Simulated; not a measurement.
Input file:

```yaml
crystal:
  periodic: [false, false, false]
  atoms:
    - { symbol: B, position_ang: [-0.849796, -0.320332, -0.450547] }
    - { symbol: Cl, position_ang: [1.447918, 1.362443, -1.817893] }
    - { symbol: H, position_ang: [-0.75456, -1.263851, -1.189986] }
    - { symbol: H, position_ang: [-1.677441, 0.522602, -0.67259] }
    - { symbol: H, position_ang: [1.417579, 0.927403, -0.57953] }
    - { symbol: C, position_ang: [-0.004923, -0.274986, 0.8891] }
    - { symbol: H, position_ang: [0.12256, 0.714136, 1.352548] }
    - { symbol: H, position_ang: [0.947261, -0.824654, 0.871551] }
    - { symbol: H, position_ang: [-0.648697, -0.842763, 1.597446] }
basis:
  gaussian: { orbitals: def2-TZVP }
hamiltonian:
  xc: pbe
relax:
  f_tol: 0.03
  max_steps: 50
output:
  orbitals: {}
```

Run as:

```bash
$ dft run input.yaml --threads 4 --pin off --max-ram 5120MiB --backend cpu --events-out ev --progress --plain --runs-dir out
```

Hardware: 4 threads of Arm Neoverse N1 (shared host).

Question: Roughly how long does this run take, and how much memory?

Answer: 19 s, with a peak of 0.21 GiB, for 11 ionic steps.
